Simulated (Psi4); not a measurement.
**SiH2O2 (SMILES O[Si]O): PBE/def2-SVP (Cholesky decomposition, cholesky tolerance 0.001, sweep point 6)**

What is the vertical electron affinity of SiH2O2 at PBE/def2-SVP (Cholesky decomposition, cholesky tolerance 0.001, sweep point 6)? 

The results are computed with Psi4 1.11.

## (1) The system as given

SiH2O2 has 5 atoms, charge 0, and is taken as a singlet. As SMILES, `O[Si]O`. The coordinates come from a PBE0-D4/def2-TZVP relaxation. This is one conformer, not always the lowest.

Bond lengths: O1–Si2 1.642 Å, Si2–O3 1.663 Å, O1–H4 0.964 Å, O3–H5 0.960 Å. Angles: O1–Si2–O3 99.4°, Si2–O1–H4 117.5°, Si2–O3–H5 116.1°.

## (2) A single-point energy at PBE/def2-SVP (Cholesky decomposition, cholesky tolerance 0.001, sweep point 6)

calc.py reads:

```python
import psi4

psi4.set_memory(1600000000)
psi4.set_num_threads(1)
psi4.core.set_output_file('h2o2si.out', False)

molecule = psi4.geometry("""
O     -1.443200    -0.105600    -0.275000
Si    -0.212000    -0.791300     0.567700
O      1.036000     0.187500     0.068600
H     -1.231900     0.648900    -0.836100
H      1.901100    -0.013100     0.433400
units angstrom
symmetry c1
""")

psi4.set_options(dict(basis='def2-SVP', puream=True, scf_type='cd', dft_radial_points=99, dft_spherical_points=590, cholesky_tolerance=0.001))

e, wfn = psi4.energy("pbe", molecule=molecule, return_wfn=True)
print(f'total energy {e:.8f} hartree = {e * 27.211386:.5f} eV')
```

Launch:

```sh
$ python calc.py
```

h2o2si.out:

```text
[...]
  Running in c1 symmetry.
[...]
  Nuclear repulsion =  103.646253627355790
[...]
  Multiplicity = 1
[...]
  Nalpha       = 16
  Nbeta        = 16
[...]
    Number of basis functions: 56
[...]
   @RKS iter   1:  -440.32183965718787   -8.53653e-02   1.73516e-02 ADIIS/DIIS
[...]
   @RKS iter   9:  -440.68214718613467   -2.15283e-08   5.95249e-07 DIIS
[...]
    Orbital Energies [Eh]
    ---------------------
    Doubly Occupied:
       1A    -65.420558     2A    -18.766276     3A    -18.760639
       4A     -5.070739     5A     -3.487963     6A     -3.485756
       7A     -3.481242     8A     -0.919173     9A     -0.892464
      10A     -0.508902    11A     -0.467448    12A     -0.344125
      13A     -0.320619    14A     -0.306134    15A     -0.277715
      16A     -0.210606
[...]
  @RKS Final Energy:  -440.68214718613467
   => Energetics <=
    Nuclear Repulsion Energy =            103.6462536273557902
    One-Electron Energy =                -815.8026606267585521
    Two-Electron Energy =                 310.0332783383047399
    DFT Exchange-Correlation Energy =     -38.5590185250366488
    Empirical Dispersion Energy =           0.0000000000000000
    VV10 Nonlocal Energy =                  0.0000000000000000
    Total Energy =                       -440.6821471861346708
[...]
 Multipole Moments:
 ------------------------------------------------------------------------------------
     Multipole            Electronic (a.u.)      Nuclear  (a.u.)        Total (a.u.)
 ------------------------------------------------------------------------------------
 L = 1.  Multiply by 2.5417464519 to convert [e a0] to [Debye]
 Dipole X            :         -0.2955709            0.9827718            0.6872009
 Dipole Y            :         -0.8287154            1.2000747            0.3713593
 Dipole Z            :          0.6011675           -0.7406014           -0.1394339
 Magnitude           :                                                    0.7934700
[...]
```

On the terminal:

```text
total energy -440.68214719 hartree = -11991.57201 eV
```

It took 14 s on 1 thread of Intel Xeon at 2.50GHz (Skylake/Cascade Lake), shared host; peak memory 0.61 GiB.

## (3) The doublet anion

h2o2si.py reads:

```python
import psi4

psi4.set_memory(1600000000)
psi4.set_num_threads(1)
psi4.core.set_output_file('run.log', False)

molecule = psi4.geometry("""
-1 2
O     -1.443200    -0.105600    -0.275000
Si    -0.212000    -0.791300     0.567700
O      1.036000     0.187500     0.068600
H     -1.231900     0.648900    -0.836100
H      1.901100    -0.013100     0.433400
symmetry c1
""")

options = {'basis': 'def2-SVP', 'reference': 'uks', 'puream': True, 'scf_type': 'cd', 'dft_radial_points': 99, 'dft_spherical_points': 590, 'cholesky_tolerance': 0.001, 'maxiter': 100}
psi4.set_options(options)

e_tot = psi4.energy("pbe", molecule=molecule)
print(f'total energy {e_tot:.8f} hartree = {e_tot * 27.211386:.5f} eV')
for k, v in sorted(psi4.core.scalar_variables().items()):
    print(f'{k:45s} {v:18.10f}')
```

Launch:

```sh
$ python h2o2si.py
```

run.log:

```text
[...]
  Running in c1 symmetry.
[...]
  Nuclear repulsion =  103.646253627355790
[...]
  Multiplicity = 2
[...]
  Nalpha       = 17
  Nbeta        = 16
[...]
    Number of basis functions: 56
[...]
   @UKS iter   1:  -440.17312588204305    6.33485e-02   1.87481e-02 DIIS/ADIIS
[...]
   @UKS iter  10:  -440.62603401099489   -7.64243e-09   5.85347e-07 DIIS
[...]
   @S^2 Observed:                7.535880138E-01
[...]
    Orbital Energies [Eh]
    ---------------------
    Alpha Occupied:
       1A    -65.134976     2A    -18.513526     3A    -18.506659
       4A     -4.785351     5A     -3.202035     6A     -3.199256
       7A     -3.198043     8A     -0.672595     9A     -0.647528
      10A     -0.263232    11A     -0.225213    12A     -0.101570
      13A     -0.075774    14A     -0.065780    15A     -0.032864
      16A      0.036267    17A      0.173989
    Alpha Virtual:
      18A      0.219077    19A      0.231413    20A      0.295221
      21A      0.323167    22A      0.411802    23A      0.601824
      24A      0.614642    25A      0.663792    26A      0.711105
[...]
  @UKS Final Energy:  -440.62603401099489
   => Energetics <=
    Nuclear Repulsion Energy =            103.6462536273557902
    One-Electron Energy =                -824.0098182363981323
    Two-Electron Energy =                 318.5841483028681296
    DFT Exchange-Correlation Energy =     -38.8466177048206589
    Empirical Dispersion Energy =           0.0000000000000000
    VV10 Nonlocal Energy =                  0.0000000000000000
    Total Energy =                       -440.6260340109948856
[...]
 Multipole Moments:
 ------------------------------------------------------------------------------------
     Multipole            Electronic (a.u.)      Nuclear  (a.u.)        Total (a.u.)
 ------------------------------------------------------------------------------------
 L = 1.  Multiply by 2.5417464519 to convert [e a0] to [Debye]
 Dipole X            :         -0.3485198            0.9827718            0.6342520
 Dipole Y            :         -0.1528862            1.2000747            1.0471885
 Dipole Z            :          0.0420155           -0.7406014           -0.6985860
 Magnitude           :                                                    1.4095750
[...]
```

Standard output:

```text
total energy -440.62603401 hartree = -11990.04509 eV
CURRENT ENERGY                                   -440.6260340110
CURRENT REFERENCE ENERGY                         -440.6260340110
DD SOLVATION ENERGY                                 0.0000000000
DFT FUNCTIONAL TOTAL ENERGY                      -440.6260340110
DFT TOTAL ENERGY                                 -440.6260340110
DFT VV10 ENERGY                                     0.0000000000
DFT XC ENERGY                                     -38.8466177048
GRID ELECTRONS ALPHA                               17.0000002054
GRID ELECTRONS BETA                                16.0000002077
GRID ELECTRONS TOTAL                               33.0000004131
NUCLEAR REPULSION ENERGY                          103.6462536274
ONE-ELECTRON ENERGY                              -824.0098182364
PCM POLARIZATION ENERGY                             0.0000000000
PE ENERGY                                           0.0000000000
SCF ITERATION ENERGY                             -440.6260340110
SCF ITERATIONS                                     10.0000000000
SCF TOTAL ENERGY                                 -440.6260340110
TWO-ELECTRON ENERGY                               318.5841483029
XC GRID RADIAL POINTS                              99.0000000000
XC GRID SPHERICAL POINTS                          590.0000000000
XC GRID TOTAL POINTS                           279430.0000000000
```

Run time: 22 s. Hardware: 1 thread of Intel Xeon at 2.50GHz (Skylake/Cascade Lake), shared host; peak memory 0.61 GiB.

## (4) Results

Level: PBE/def2-SVP (Cholesky decomposition, cholesky tolerance 0.001, sweep point 6).

```
                                         quantity          value
                     singlet SiH2O2: total energy  -440.68215 Eh
                    singlet SiH2O2: dipole moment         2.02 D
                      singlet SiH2O2: HOMO energy       -5.73 eV
                      singlet SiH2O2: LUMO energy       -1.63 eV
                    singlet SiH2O2: HOMO–LUMO gap        4.10 eV
                      doublet anion: total energy  -440.62603 Eh
doublet anion: HOMO energy (highest over α and β)        4.73 eV
 doublet anion: LUMO energy (lowest over α and β)        5.96 eV
                              doublet anion: ⟨S²⟩          0.754
vertical electron affinity (to the doublet anion)      -1.527 eV
```

The anion lies 1.53 eV (147 kJ/mol) above the neutral: the electron isn't bound at this level, and such a value depends on the basis. Without diffuse functions anions come out too high. The HOMO (doublet anion) lies at positive energy, 4.73 eV, as semi-local functionals often give for anions; only total energies tell whether the electron is bound.
